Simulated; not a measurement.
Bond length: PBE-D3(BJ) against CCSD(T) for 8 species with O–H bonds (Å; each level at its own relaxed geometries; where no basis is named, def2-TZVP; correlated levels with the program's default frozen cores; DFT functionals carry a dispersion term only where D3 is named; B3LYP without a tag has the VWN-RPA local term).

| species | quantity | PBE-D3(BJ) | B3LYP/6-31G* | CCSD(T) | PBE-D3(BJ) − CCSD(T) |
|---|---|---|---|---|---|
| SiH(OH), singlet | mean O–H bond | 0.973 | 0.970 | 0.965 | +0.008 |
| hydrogen peroxide, singlet | mean O–H bond | 0.978 | 0.974 | 0.969 | +0.009 |
| [AlH(OH)]+, singlet | mean O–H bond | 0.964 | 0.961 | 0.957 | +0.007 |
| [CH3O]+, singlet | mean O–H bond | 0.994 | 0.989 | 0.985 | +0.009 |
| K(OH), singlet | mean O–H bond | 0.966 | 0.965 | 0.959 | +0.007 |
| methanol, singlet | mean O–H bond | 0.971 | 0.969 | 0.963 | +0.007 |
| [H3OSi]+, singlet | mean O–H bond | 0.978 | 0.975 | 0.970 | +0.008 |
| [HOSi]+, singlet | mean O–H bond | 0.975 | 0.971 | 0.967 | +0.008 |

Over these rows PBE-D3(BJ) lies above CCSD(T) in 8 and below it in 0. Mean signed difference +0.008 Å (median +0.008), mean absolute 0.008 Å. Range: +0.007 ([AlH(OH)]+, singlet) to +0.009 (hydrogen peroxide, singlet); nearest: [AlH(OH)]+, singlet; K(OH), singlet; methanol, singlet.

CCSD(T) is a level with limits of its own, so these are differences from it and not errors. Atoms up to krypton are treated without relativity. How the rows were picked: each rests on the lowest structure that CCSD(T) found for a species, here main-group singlets alone whose bonds of this kind lie within 0.06 Å of each other, and only if it has the bonds drawn (isomer and cluster sets apart). 9 such values of this class stand on points that pass the checks (modes over 15 cm⁻¹, clear bonding, no singlet with degenerate open orbitals and, where defined, T1 under 0.022 for singlets or 0.03 for open shells and <S²> within 0.1 of the pure value); d metals and atoms beyond krypton are not taken. For 9 of them PBE-D3(BJ) reaches like points (same bonds, angles within 12°, torsions within 30°, angle sums at three-coordinate atoms within 8°) that pass too. These 8, one a species, are a random draw from those not tabulated elsewhere. Differences are taken before rounding.

SiH(OH), singlet: The log notes that the restricted HF determinant, a minimum among restricted ones, is lowered by spin polarisation, as is common in HF with low-lying triplets, stretched bonds or diradicals.
